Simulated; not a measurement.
Results of PBE (plane waves, PAW) for chalcopyrite CdSnP2.

Input:

Input:
```yaml
crystal:
  lattice:
    - [-2.9489812986, 2.9489812986, 5.7814903485]
    - [2.9489812986, -2.9489812986, 5.7814903485]
    - [2.9489812986, 2.9489812986, -5.7814903485]
  atoms:
    - { symbol: Cd, position: [0.0, 0.0, 0.0] }
    - { symbol: Cd, position: [0.75, 0.25, 0.5] }
    - { symbol: Sn, position: [0.5, 0.5, 0.0] }
    - { symbol: Sn, position: [0.25, 0.75, 0.5] }
    - { symbol: P, position: [0.875, 0.8688464855, 0.4938464855] }
    - { symbol: P, position: [0.1311535145, 0.625, 0.0061535145] }
    - { symbol: P, position: [0.375, 0.3811535145, 0.5061535145] }
    - { symbol: P, position: [0.6188464855, 0.125, 0.9938464855] }
basis:
  ecutwfc: 520
  ecutrho_ratio: 4
  xc_grid: 2
kpoints:
  mp_grid: { grid: [8, 8, 8] }
hamiltonian:
  xc: pbe
  dispersion: none
  pseudopotentials: { kind: paw }
scf:
  occupations: { method: fermi_dirac, width: 0.01 }
output:
  forces: true
  stress: true
  eigenvalues: true
relax:
  f_tol: 0.004
  escape_saddle: false
  max_steps: 80
  cell: { stress_tol: 0.02, fix: [volume] }
```

From the output:

```
Relaxation: its limit of steps is 80 (relax.max_steps)
Crystal: 8 atoms, lattice volume = 201.115 Å³
Basis set: ecut = 520 eV, 5453 PW (Γ), exchange–correlation on 108×108×108 points (8 copies of the dense FFT grid, shifted against one another)
Bands: 53, of which v1, the nominal top of the filled ones, is band 44 counted from 1 (43 counted from 0)
Symmetry: 8 space group operations
Space group: I-42d (ITA 122), of the structure as read, at distance tolerance 5.9e-5 Å
k-points: 59 of 512 (time reversal used)
Functional: x = pbe(κ = 0.804, μ = 0.2195149727645171), c = pbe(β = 0.06672455060314922)
SCF iter   1: F=—  HF=-31580.969537 eV  |F-HF|=—  |Δ(HF+E_count)|=         —  Δρ=9.21e-4  dr2=3.70e-3
SCF iter   2: F=—  HF=-31580.971521 eV  |F-HF|=—  |Δ(HF+E_count)|=   1.98e-3  Δρ=4.74e-4  dr2=2.99e-4
  ...
SCF 1 converged in 7 iterations: F = -31580.971704 eV  dr2 = 4.23e-9
Crystal: 8 atoms, lattice volume = 201.115 Å³
Basis set: ecut = 520 eV, 5437 PW (Γ), exchange–correlation on 108×108×108 points (8 copies of the dense FFT grid, shifted against one another)
Initial density: handed on by an earlier stage of this run
SCF 2 converged in 5 iterations: F = -31580.972569 eV  dr2 = 2.24e-8
Crystal: 8 atoms, lattice volume = 201.115 Å³
SCF 3 converged in 4 iterations: F = -31580.972646 eV  dr2 = 1.57e-8
Crystal: 8 atoms, lattice volume = 201.115 Å³
SCF iter   4: F=—  HF=-31580.972646 eV  |F-HF|=—  |Δ(HF+E_count)|=   1.21e-9  Δρ=9.80e-8  dr2=2.55e-11
SCF iter   5: F=-31580.972646 eV  HF=-31580.972646 eV  |F-HF|=0.00e0  |Δ(HF+E_count)|=  1.82e-11  Δρ=5.22e-8  dr2=4.95e-12
SCF 4 converged in 5 iterations: F = -31580.972646 eV  dr2 = 4.95e-12
SCF converged after 5 iterations
Free energy (F): -31580.972646 eV
Internal energy: -31580.972646 eV  (E = F + TS)
E sigma→0 (E₀):  -31580.972646 eV
Fermi energy:    7.983419 eV
--- Forces (eV/Å), atoms counted from 1 ---
  atom   1  Cd     0.00000000     0.00000000    -0.00000000
  atom   2  Cd     0.00000000    -0.00000000    -0.00000000
  atom   3  Sn     0.00000000     0.00000000     0.00000000
  atom   4  Sn     0.00000000     0.00000000     0.00000000
  atom   5  P      0.00020092     0.00000000    -0.00000000
  atom   6  P      0.00000000    -0.00020092     0.00000000
  atom   7  P     -0.00020092    -0.00000000     0.00000000
  atom   8  P      0.00000000     0.00020092     0.00000000
--- Stress (GPa, compression-positive) ---
        2.567350       0.000000       0.000000
        0.000000       2.567350      -0.000000
        0.000000      -0.000000       2.572403
  P = ⅓ Tr σ = 2.5690 GPa (25.690 kbar)
```

The cell is one volume of an energy–volume scan, off the minimum.

Note: the relaxation could not lower the start's symmetry, so the cell can be a saddle point above a distorted one.

Cost on a shared machine: around 4 core-minutes (rough).

The program is a quantum-chemistry and plane-wave code.
